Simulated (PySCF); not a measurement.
# One shape, several levels: C4H6 (Bicyclo[1.1.0]butane)

Aim: a comparison of 6 runs (BLYP/cc-pVDZ, PBE0/cc-pVDZ, SVWN5/cc-pVDZ, r2SCAN/cc-pVDZ, revPBE/cc-pVDZ, CCSD(T)/cc-pVDZ) of C4H6 (Bicyclo[1.1.0]butane). The job is set up through a Python script.

The results are computed with PySCF 2.14.0.

1 further run of the same task is left out (set aside as unsound or not needed).

## Step 1: Starting point

C4H6 has 10 atoms, charge 0, and is taken as a singlet. SMILES: `C1C2CC12`. The C1–H5 distance was set to 1.955 Å, away from the relaxed value. At this shape a bond of the SMILES string is far longer than usual.

Bond lengths: C1–C2 1.489 Å, C2–C3 1.489 Å, C1–C4 1.489 Å, C2–C4 1.478 Å, C3–C4 1.489 Å, C1–H6 1.091 Å, C2–H7 1.078 Å, C3–H8 1.091 Å, C3–H9 1.086 Å, C4–H10 1.078 Å. Some angles: C1–C2–C3 98.3°, C1–C2–C4 60.3°, C3–C2–C4 60.3°, C2–C1–C4 59.5°, C2–C3–C4 59.5°, C1–C4–C2 60.3°, C1–C4–C3 98.3°, C2–C4–C3 60.3°, C1–C2–H7 130.1°, C3–C2–H7 130.1°.

## Step 2: A single-point energy at BLYP/cc-pVDZ (run 1)

File run.py:

```python
from pyscf import gto, dft

system = gto.Mole()
system.atom = '''
C     -0.823422     1.175241     0.576317
C     -0.785098    -1.621194     0.890900
C      0.564922    -1.736014     3.357616
C      1.562641    -0.154162     1.254559
H     -1.098195     2.469211    -2.872951
H     -1.765828     2.330469     2.000018
H     -1.202180    -3.098488    -0.447234
H     -0.268504    -0.809273     4.999618
H      1.580934    -3.467835     3.782635
H      3.333825    -0.263861     0.255612
'''
system.spin = 0
system.max_memory = 1860
system.verbose = 3
system.unit = 'bohr'
system.basis = 'cc-pvdz'
system.build()

mf = dft.RKS(system, xc='blyp')
mf.conv_tol = 1e-10
mf.grids.level = 5
mf.kernel()
if not mf.converged:
    mf = mf.newton().run(mf.mo_coeff, mf.mo_occ)

etot = mf.e_tot
print('E(%s) = %.9f' % ('BLYP', etot))
```

Started as:

```sh
$ OMP_NUM_THREADS=1 python run.py
```

The program printed:

```text
converged SCF energy = -155.742636725402
E(BLYP) = -155.742636725
```

It took 18 s on 1 thread of Arm Neoverse V2, shared host; peak memory 0.42 GiB.

## Step 3: A single-point energy at PBE0/cc-pVDZ (run 2)

File run.py:

```python
from pyscf import gto, dft

mol = gto.Mole()
mol.atom = '''
C   -0.435736   0.621911   0.304974
C   -0.415456  -0.857899   0.471444
C    0.298944  -0.918659   1.776774
C    0.826914  -0.081579   0.663884
H   -0.581140   1.306650  -1.520300
H   -0.934436   1.233231   1.058364
H   -0.636166  -1.639649  -0.236666
H   -0.142086  -0.428249   2.645684
H    0.836594  -1.835099   2.001684
H    1.764184  -0.139629   0.135264
'''
mol.verbose = 3
mol.max_memory = 1860
mol.basis = 'cc-pvdz'
mol.build()

ks = dft.RKS(mol, xc='pbe0')
ks.conv_tol = 1e-10
ks.grids.level = 5
ks.kernel()
if not ks.converged:
    ks = ks.newton().run(ks.mo_coeff, ks.mo_occ)

e_tot = ks.e_tot
print('Final energy', e_tot)
```

Started as:

```sh
$ OMP_NUM_THREADS=1 python run.py
```

The program printed:

```text
converged SCF energy = -155.64159376459
Final energy -155.6415937645897
```

Wall time 17 s (1 thread of Arm Neoverse V2, shared host); peak memory 0.43 GiB.

Runs 3 to 4 aren't shown in full; the table further down has their settings and results.

## Step 4: A single-point energy at revPBE/cc-pVDZ (run 5)

File mol.xyz:

```xyz
10
C4H6
C     -0.435736     0.621911     0.304974
C     -0.415456    -0.857899     0.471444
C      0.298944    -0.918659     1.776774
C      0.826914    -0.081579     0.663884
H     -0.581140     1.306650    -1.520300
H     -0.934436     1.233231     1.058364
H     -0.636166    -1.639649    -0.236666
H     -0.142086    -0.428249     2.645684
H      0.836594    -1.835099     2.001684
H      1.764184    -0.139629     0.135264
```

File run.py:

```python
from pyscf import gto, dft

mol = gto.M(
    atom='mol.xyz',
    max_memory=1860,
    charge=0,
    basis='cc-pvdz',
    spin=0,
    verbose=4,
)

mf = dft.RKS(mol)
mf.xc = 'revpbe'
mf.grids.level = 5
mf.conv_tol = 1e-10
mf.kernel()
if not mf.converged:
    mf = mf.newton().run(mf.mo_coeff, mf.mo_occ)

energy = mf.e_tot
print('E = %.10f Eh' % energy)
```

Started as:

```sh
$ OMP_NUM_THREADS=1 python run.py
```

The program printed:

```text
PySCF version 2.14.0

[... 82 lines left out ...]
converged SCF energy = -155.798936498336
E = -155.7989364983 Eh
```

It took 18 s on 1 thread of Arm Neoverse V2, shared host; peak memory 0.42 GiB.

## Step 5: A single-point energy at CCSD(T)/cc-pVDZ (run 6)

File run.py:

```python
from pyscf import gto, scf, cc

mol = gto.M(
    atom='''
C       -0.435736       0.621911       0.304974
C       -0.415456      -0.857899       0.471444
C        0.298944      -0.918659       1.776774
C        0.826914      -0.081579       0.663884
H       -0.581140       1.306650      -1.520300
H       -0.934436       1.233231       1.058364
H       -0.636166      -1.639649      -0.236666
H       -0.142086      -0.428249       2.645684
H        0.836594      -1.835099       2.001684
H        1.764184      -0.139629       0.135264
''',
    basis='cc-pvdz',
    verbose=3,
    max_memory=1860,
)

mf = scf.RHF(mol)
mf.conv_tol = 1e-10
mf.kernel()
if not mf.converged:
    mf = mf.newton().run(mf.mo_coeff, mf.mo_occ)

mycc = cc.CCSD(mf, frozen=4)
mycc.kernel()
e_t = mycc.ccsd_t()
etot = mycc.e_tot + e_t
print(f'total energy: {etot:.8f} hartree')
```

Started as:

```sh
$ OMP_NUM_THREADS=1 python run.py
```

The program printed:

```text
converged SCF energy = -154.736562284893
E(CCSD) = -155.3463179533581  E_corr = -0.6097556684649053
CCSD(T) correction = -0.0250466401528445
total energy: -155.37136459 hartree
```

Wall time 29 s (1 thread of Arm Neoverse V2, shared host); peak memory 0.42 GiB.

## Step 6: The series

```csv
run,level,integration grid,frozen core orbitals,energy (Eh),dipole moment (D) of the reference,HOMO energy (eV),LUMO energy (eV),wall time
1,BLYP/cc-pVDZ,5,–,-155.742637,1.34,-5.81,-2.46,18 s
2,PBE0/cc-pVDZ,5,–,-155.641594,1.27,-7.12,-1.61,17 s
3,SVWN5/cc-pVDZ,5,–,-154.367093,1.18,-6.01,-2.60,12 s
4,r2SCAN/cc-pVDZ,5,–,-155.736379,1.34,-6.18,-2.46,37 s
5,revPBE/cc-pVDZ,5,–,-155.798936,1.32,-5.92,-2.52,18 s
6,CCSD(T)/cc-pVDZ,–,4,-155.371365,1.55,-9.75,2.12,29 s
```

## Step 7: Outcome

| quantity | value |
| --- | --- |
| run 6: total energy | -155.37136 Eh |
| run 6: dipole moment (Hartree–Fock density) | 1.55 D |
| run 6: HOMO energy (Hartree–Fock orbitals) | -9.75 eV |
| run 6: LUMO energy (Hartree–Fock orbitals) | 2.12 eV |
| run 6: HOMO–LUMO gap (Hartree–Fock orbitals) | 11.87 eV |
| run 6: correlation energy (4 core orbitals frozen) | -634.8 mEh |
| run 6: (T) correction | -25.05 mEh |
| run 6: T1 diagnostic | 0.014 |

What this shows: Over runs 1, 2, 3, 4, 5 the dipole moment (its size) runs from 1.18 D (SVWN5/cc-pVDZ) to 1.34 D (BLYP/cc-pVDZ). Over runs 1, 2, 3, 4, 5 the HOMO–LUMO gap runs from 3.35 eV (BLYP/cc-pVDZ) to 5.51 eV (PBE0/cc-pVDZ). Totals of different functionals can't be ranked against each other. In runs 1, 2, 3, 4, 5, 6 a closed-shell determinant meets a far-stretched bond, which it describes badly. All runs together took 2.2 min, the longest 37 s.
